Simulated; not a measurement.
The gradient vanishes at this geometry of PH3 (point group D3h).

```xyz
4

P      0.0000     0.0000     0.0000
H     -0.6983     0.0000     1.2096
H     -0.6983     0.0000    -1.2096
H      1.3967     0.0000     0.0000
```
Charge 0, spin multiplicity 1.

Problem. Is this stationary point a minimum or a saddle point for PBE/6-31G*, restricted? Give the evidence from the Hessian.

Solution. First-order saddle, 1050i cm⁻¹. Vibrational wavenumbers (cm⁻¹): 1050i, 986, 986, 2546, 2628, 2628. The lowest imaginary mode moves mainly H2, H3, H4. Stepping along it and relaxing lowers the energy by 34.3 kcal/mol: the bonds are kept, in a shape that is pyramidal, angles summing to 278° (that point against this one: sorted bond angles differing by up to 27°), and the point group is then C3v (minimum).
